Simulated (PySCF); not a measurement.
These are PBE-D3(BJ)/def2-TZVP // PBE0-D3(BJ)/def2-SVP in PySCF values and carry that method's errors. Isolated molecules, 0 K electronic values unless said otherwise. 

Reference species (SMILES): `n1ccccc1` (neutral, multiplicity 1).

- dipole moment = 2.15 D
- S1 oscillator strength = 0.004

Changed species: `CSC` (free base S(CH3)2; the reference has free base pyridine).

### Question
What does the change do to the dipole moment and S1 oscillator strength?

### Answer
the dipole moment decreases by 0.64 D, to 1.51 D; the S1 oscillator strength is nearly the same.
